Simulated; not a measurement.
One start relaxed at several levels (unnamed code in def2-TZVP; correlated levels with the program's default frozen cores; the program runs unrestricted): [C2H3]+, multiplicity 3.

```xyz
5

C      0.8172    -0.0998     0.0064
C     -0.4465     0.0414     0.0137
H      1.8397    -0.2372     0.0648
H     -1.0036     0.9998    -0.0162
H     -1.2067    -0.7041    -0.0687
```
Charge +1, spin multiplicity 3.

CCSD(T) started from a stationary point reached with PBE0/def2-TZVP. Bonds are judged by distance (1.2 times the sum of covalent radii, 1.32 for bridging hydrogen, 1.5 where pieces are held stiffly; atoms across a flat four-ring of two O, N, S or halogen bridges, and doubly bridged s-block atoms, are not joined).

The multiplicity alone is fixed; the levels may sit in different spatial states.

```tsv
level	first stationary point	lowering from it (kcal/mol)	final structure	point group	C–C bonds (Å)	C–H bonds (Å)	lowest mode (cm⁻¹)	rough cost (core-s, shared machine)
PBE	minimum	0.0	same bonds	Cs	1.396	1.096 to 1.104	699	40
r2SCAN	minimum	0.0	same bonds	Cs	1.390	1.088 to 1.095	731	50
B3LYP (VWN5)	minimum	0.0	same bonds	Cs	1.388	1.088 to 1.095	725	40
PBE0	minimum	0.0	same bonds	Cs	1.387	1.089 to 1.095	727	50
CCSD(T)	minimum	0.0	same bonds	Cs	1.395	1.090 to 1.095	745	700 (from a pre-relaxed start)
```

PBE, CCSD(T): At this level the state lies 45.4 kcal/mol above the end found at multiplicity 1.
PBE, B3LYP (VWN5), PBE0: At the end point <S²> = 2.00.
r2SCAN: At this level the state lies 39.2 kcal/mol above the end found at multiplicity 1.
r2SCAN: At the end point <S²> = 2.01.
B3LYP (VWN5): At this level the state lies 43.1 kcal/mol above the end found at multiplicity 1.
PBE0: At this level the state lies 40.2 kcal/mol above the end found at multiplicity 1.
CCSD(T): At the end point <S²> of the reference = 2.01.
